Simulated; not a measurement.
The pair A = CH4 (SMILES C) (first 5 atoms), B = C2H6 (SMILES CC); geometry from B3LYP-D3(BJ)/def2-TZVP.
(charge 0, multiplicity 1):
```xyz
13

C     -0.02753     0.02288     0.12921
H     -0.98491    -0.49550     0.09257
H      0.26732     0.31150    -0.87885
H     -0.11932     0.91198     0.75091
H      0.72671    -0.63828     0.55383
C     -0.39608    -0.65552     3.93209
C      0.43051     0.62683     3.90601
H      0.20083    -1.50538     4.26968
H     -0.78317    -0.89724     2.94073
H     -1.24961    -0.56372     4.60698
H      0.81642     0.87108     4.89784
H     -0.16575     1.47627     3.56629
H      1.28480     0.53489     3.23262
```

Frozen-core correlation. MP2 and its Hartree–Fock in aug-cc-pVTZ are density fitted.

The values were computed with an electronic-structure code (Gaussian basis) for Hartree–Fock, density functionals and correlated methods. Values without a source in brackets are computed.

The counterpoise-corrected interaction energy is E(AB) − E(A in the pair's basis) − E(B in the pair's basis). Total energies (hartree):

```json
[
 {"level": "HF/aug-cc-pVDZ", "AB": "-119.4363052", "A in the pair's basis": "-40.1998758", "B in the pair's basis": "-79.2374035"},
 {"level": "MP2/aug-cc-pVDZ", "AB": "-119.9204623", "A in the pair's basis": "-40.3681755", "B in the pair's basis": "-79.5512962"},
 {"level": "HF/aug-cc-pVTZ", "AB": "-119.4728662", "A in the pair's basis": "-40.2135998", "B in the pair's basis": "-79.2602480"},
 {"level": "MP2/aug-cc-pVTZ", "AB": "-120.0511662", "A in the pair's basis": "-40.4145749", "B in the pair's basis": "-79.6354059"},
 {"level": "CCSD(T)/aug-cc-pVDZ", "AB": "-119.9947377", "A in the pair's basis": "-40.3960087", "B in the pair's basis": "-79.5976909"}
]
```

**Question.** Work out the counterpoise-corrected interaction energy at the basis-set limit: extrapolate the MP2 correlation part as X⁻³, take Hartree–Fock from the larger set, and add the CCSD(T) − MP2 difference of aug-cc-pVDZ.

**Answer.** 
1. Differences (1 hartree = 627.509 kcal/mol): HF/aug-cc-pVDZ 0.611; MP2/aug-cc-pVDZ -0.622; HF/aug-cc-pVTZ 0.616; MP2/aug-cc-pVTZ -0.744; CCSD(T)/aug-cc-pVDZ -0.651.
2. Correlation parts, MP2 less HF: -1.233 in aug-cc-pVDZ (X = 2), -1.360 in aug-cc-pVTZ (X = 3).
3. Limit (3³·(-1.360) − 2³·(-1.233))/(3³ − 2³) = -1.413; with HF/aug-cc-pVTZ it gives -0.797.
4. CCSD(T) less MP2 in aug-cc-pVDZ: -0.030.
Result: -0.83 kcal/mol, against -0.62 at MP2/aug-cc-pVDZ. It is an estimate of this method's limit, not of the exact value.

The program is an electronic-structure code.
